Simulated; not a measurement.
# Rock-salt HfC

All values below come from PBE (PAW).

Run with plane-wave cutoff 500 eV, 14×14×1 k mesh (along the axes of the cell as run), Fermi–Dirac smearing 0.05 eV, scalar-relativistic PAW data made under PBE.

Cell: relaxed at this level.

* **surface energy of the (100) face**: 1.72 J/m²
* **work function of the (100) face**: 4.11 eV

The slab of 12 atoms is relaxed and unreconstructed.

Spin–orbit coupling is not included.

Computed values are for the static lattice.

Computing time: roughly 18 core-minutes.
